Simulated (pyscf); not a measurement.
## Four-centre exchange: HC≡CH (SMILES C#C) + HF (SMILES F) → HC≡CH (SMILES C#C) + HF (SMILES F)

Gas phase, singlet surface, charge 0. Bonds broken: C1–H6, H3–F5. Bonds formed: C1–H3, F5–H6. Single points on ωB97X-D3(BJ)/def2-SVP structures (PySCF, gas phase). MP2 and CC: frozen core, UHF for open shells. ΔMP2 is the change of the MP2 total energy from the triple- to the quadruple-zeta basis.

Transition state (Å):

```xyz
6

C     -1.5671     0.0332     0.1909
C     -2.5407    -0.3488     0.8159
H     -0.2770    -0.0376    -0.3038
H     -3.4027    -0.6868     1.3692
F      0.2867     0.7630    -1.0022
H     -0.8420     0.8972    -0.6104
```

One imaginary mode, 2556i cm⁻¹; descent along it reached the two sides named, in the forms told below.

```
bond   change  reactant side (Å)  saddle  product side
-----  ------  -----------------  ------  ------------
C1–H6  breaks              1.078   1.384         2.161
H3–F5  breaks              0.929   1.203           3.4
C1–H3   forms              2.162   1.384         1.078
F5–H6   forms                3.4   1.202         0.929
```

Electronic energies relative to the separated reactants (kcal/mol):

| level | barrier | reaction energy | reverse barrier |
|---|---|---|---|
| ωB97X-D3(BJ)/def2-TZVP | 60.0 | 0.0 | 60.0 |
| PBE/def2-TZVP | 47.9 | 0.0 | 47.9 |
| r²SCAN/def2-TZVP | 52.9 | 0.0 | 52.9 |
| B3LYP-D3(BJ)/def2-TZVP | 57.2 | 0.0 | 57.2 |
| PBE0-D3(BJ)/def2-TZVP | 55.2 | 0.0 | 55.2 |
| M06-2X/def2-TZVP | 60.2 | 0.0 | 60.2 |
| ωB97M-D3(BJ)/def2-TZVP | 58.7 | 0.0 | 58.7 |
| HF/def2-TZVP | 83.0 | 0.0 | 83.0 |
| MP2/def2-QZVPP | 61.3 | 0.0 | 61.3 |
| CCSD/def2-TZVPP | 67.1 | 0.0 | 67.1 |
| CCSD(T)/def2-TZVPP | 62.9 | 0.0 | 62.9 |
| CCSD(T)/def2-TZVPP + ΔMP2(QZVPP) | 63.3 | 0.0 | 63.3 |

With CCSD(T)/def2-TZVPP + ΔMP2(QZVPP) energies and thermal terms (ideal gas, 1 atm, RRHO with modes under 100 cm⁻¹ raised to 100, one conformer, R ln 2 for rigid chiral ones), in kcal/mol:

| T (K) | ΔH‡ | ΔG‡ | ΔH | ΔG |
|---|---|---|---|---|
| 298 | 59.6 | 67.5 | 0.0 | 0.0 |
| 600 | 59.2 | 75.7 | 0.0 | 0.0 |
| 900 | 59.2 | 84.0 | 0.0 | 0.0 |
| 1200 | 59.6 | 92.2 | 0.0 | 0.0 |

On the reactant side the descent ends in a complex, 5.3 kcal/mol under the separated species and 65.3 kcal/mol under the saddle at ωB97X-D3(BJ)/def2-TZVP. On the product side the descent ends in a complex, 5.3 kcal/mol under the separated species and 65.3 kcal/mol under the saddle at ωB97X-D3(BJ)/def2-TZVP. The same reactants have a lower exit, to H₂C=CH–F (barrier +45.4 kcal/mol at ωB97M-D3(BJ), against +58.7 kcal/mol here). One saddle was located; it need not be the lowest between these sides. The CCSD(T) − MP2 part came from the unnamed code, without density fitting, on the same reference.
